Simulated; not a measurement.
# B3LYP/6-31G(d) (spherical functions) run of C4H6O (Cyclobutanone)

Aim: the energy change on altering one bond length of C4H6O (Cyclobutanone) at B3LYP/6-31G* (spherical functions), from 2 runs. 

The calculation is run with an electronic-structure code.

53 further runs of the same task are left out: 53 set aside as unsound or not needed. Runs told in other sessions of the task aren't counted.

### Step 1. Starting point

C4H6O: 11 atoms, total charge 0, spin state singlet. SMILES: `O=C1CCC1`. Geometry: relaxed at PBE0-D4/def2-TZVP.

Bond lengths: O1–C2 1.193 Å, C2–C3 1.525 Å, C3–C4 1.548 Å, C2–C5 1.525 Å, C4–C5 1.548 Å, C3–H6 1.092 Å, C3–H7 1.092 Å, C4–H8 1.089 Å, C4–H9 1.089 Å, C5–H10 1.092 Å, C5–H11 1.092 Å. Some angles: O1–C2–C3 133.7°, O1–C2–C5 133.7°, C3–C2–C5 92.5°, C2–C3–C4 88.3°, C3–C4–C5 90.8°, C2–C5–C4 88.3°, C2–C3–H6 113.5°, C2–C3–H7 113.4°, C4–C3–H6 116.2°, C4–C3–H7 116.2°.

### Step 2. The energy at B3LYP/6-31G(d) (spherical functions)

The input, molecule.yaml:

```yaml
crystal:
  periodic: [false, false, false]
  atoms:
    - {symbol: O, position_ang: [-1.126370, 1.741670, -1.093030]}
    - {symbol: C, position_ang: [-0.553260, 0.855870, -0.537160]}
    - {symbol: C, position_ang: [0.070030, 0.708410, 0.847190]}
    - {symbol: C, position_ang: [0.474970, -0.735180, 0.461440]}
    - {symbol: C, position_ang: [-0.163630, -0.563250, -0.938330]}
    - {symbol: H, position_ang: [-0.651360, 0.806310, 1.661710]}
    - {symbol: H, position_ang: [0.889750, 1.406740, 1.031170]}
    - {symbol: H, position_ang: [1.550220, -0.907740, 0.443640]}
    - {symbol: H, position_ang: [0.009740, -1.507550, 1.072400]}
    - {symbol: H, position_ang: [0.520610, -0.601920, -1.789070]}
    - {symbol: H, position_ang: [-1.020700, -1.203350, -1.159980]}
basis:
  gaussian: {orbitals: 6-31G_st_-spherical.json}
hamiltonian: {xc: {name: B3LYP}}
accuracy: high
output: {orbitals: {seedname: orbitals}}
```

The basis set 6-31G* is read from a file made from the Basis Set Exchange's data (not shown).

Started as:

```console
dft run molecule.yaml --threads 1 --pin off --max-ram 3480MiB --events-out events.jsonl --progress --plain --runs-dir runs
```

What it wrote:

```text
Warning: RAYON_NUM_THREADS=1 ignored (pool sized by the plan → 1); use --threads N
Functional definition: B3LYP
  name "B3LYP"
  parameter a0 = 0.2
  parameter ax = 0.72
  parameter ac = 0.81
  exchange = (1 - a0 - ax)*slater_x + ax*b88_x + a0*exact_x
  correlation = (1 - ac)*vwn_rpa_c + ac*lyp_c
2032 factors; integrals over basis functions are off by at most 3.4e-9 eV
mean field evaluation 1: about -6285.0847 eV, gradient 5.5e1 eV
mean field evaluation 2: about -6280.5674 eV, gradient 7.4e1 eV
mean field evaluation 4: about -6291.6479 eV, gradient 3.1e0 eV
mean field evaluation 8: about -6291.9193 eV, gradient 3.3e-1 eV
mean field evaluation 16: about -6291.9195 eV, gradient 5.3e-6 eV
mean field -6291.91954072 eV, -231.2237783053 hartree, gradient 9.7e-8 eV, S^2 0.000000; 0 other end points of the search recorded, 0 dependent functions left out
reference -6291.91957167 eV, -231.2237794425 hartree; 19, 19 occupied and 63, 63 virtual orbitals, 2032 factors
Total energy: -6291.91957167 eV, -231.2237794425 hartree
```

It took 8.7 s on 1 thread of Arm Neoverse V1, shared host; peak memory 0.27 GiB.

### Step 3. The distorted shape at the same level

The input, input.yaml:

```yaml
basis:
  gaussian:
    orbitals: 6-31G_st_-spherical.json
crystal:
  periodic: [false, false, false]
  atoms:
    - symbol: O
      position_ang: [-0.568115, 2.668479, -1.826155]
    - symbol: C
      position_ang: [0.004995, 1.782679, -1.270285]
    - symbol: C
      position_ang: [0.628285, 1.635219, 0.114065]
    - symbol: C
      position_ang: [1.033225, 0.191629, -0.271685]
    - symbol: C
      position_ang: [0.394625, 0.363559, -1.671455]
    - symbol: H
      position_ang: [-0.093105, 1.733119, 0.928585]
    - symbol: H
      position_ang: [1.448005, 2.333549, 0.298045]
    - symbol: H
      position_ang: [2.108475, 0.019069, -0.289485]
    - symbol: H
      position_ang: [0.009740, -1.507550, 1.072400]
    - symbol: H
      position_ang: [1.078865, 0.324889, -2.522195]
    - symbol: H
      position_ang: [-0.462445, -0.276541, -1.893105]
hamiltonian:
  xc: {name: B3LYP}
accuracy: high
output: {orbitals: {seedname: orbitals}}
```

The basis set 6-31G* is read from a file made from the Basis Set Exchange's data (not shown).

Started as:

```console
dft run input.yaml --threads 1 --pin off --max-ram 3480MiB --events-out events.jsonl --progress --plain --runs-dir runs
```

What it wrote:

```text
Warning: RAYON_NUM_THREADS=1 ignored (pool sized by the plan → 1); use --threads N
Functional definition: B3LYP
  name "B3LYP"
  parameter a0 = 0.2
  parameter ax = 0.72
  parameter ac = 0.81
  exchange = (1 - a0 - ax)*slater_x + ax*b88_x + a0*exact_x
  correlation = (1 - ac)*vwn_rpa_c + ac*lyp_c
2042 factors; integrals over basis functions are off by at most 3.1e-9 eV
mean field evaluation 1: about -6277.1176 eV, gradient 6.0e1 eV
mean field evaluation 2: about -6264.4814 eV, gradient 8.8e1 eV
mean field evaluation 4: about -6286.7469 eV, gradient 9.0e0 eV
mean field evaluation 8: about -6287.1990 eV, gradient 1.7e0 eV
mean field evaluation 16: about -6287.2069 eV, gradient 8.7e-5 eV
mean field -6287.20691305 eV, -231.0505924327 hartree, gradient 3.8e-8 eV, S^2 0.000000; 0 other end points of the search recorded, 0 dependent functions left out
reference -6287.20694763 eV, -231.0505937036 hartree; 19, 19 occupied and 63, 63 virtual orbitals, 2042 factors
Total energy: -6287.20694763 eV, -231.0505937036 hartree
```

Run time: 12 s. Hardware: 1 thread of Arm Neoverse V1, shared host; peak memory 0.27 GiB.

### Step 4. Summary of results

At B3LYP/6-31G* (spherical functions):

| quantity | value |
| --- | --- |
| first shape: total energy | -231.22378 Eh |
| first shape: HOMO energy | -6.56 eV |
| first shape: LUMO energy | -0.50 eV |
| first shape: HOMO–LUMO gap | 6.06 eV |
| distorted shape: total energy | -231.05059 Eh |
| distorted shape: HOMO energy | -6.78 eV |
| distorted shape: LUMO energy | -3.10 eV |
| distorted shape: HOMO–LUMO gap | 3.68 eV |
| energy change with the C4–H9 bond stretched from 1.089 to 2.396 Å | 4.713 eV |

What this shows: One bond (distorted shape) is far stretched, which a spin-restricted single reference describes badly; a broken-symmetry solution may lie lower. With the C4–H9 bond stretched from 1.089 to 2.396 Å the energy rises by 4.71 eV (109 kcal/mol). The first shape isn't relaxed at this level, so the change isn't measured from a minimum. A restricted reference can't describe the breaking bond well at this length.
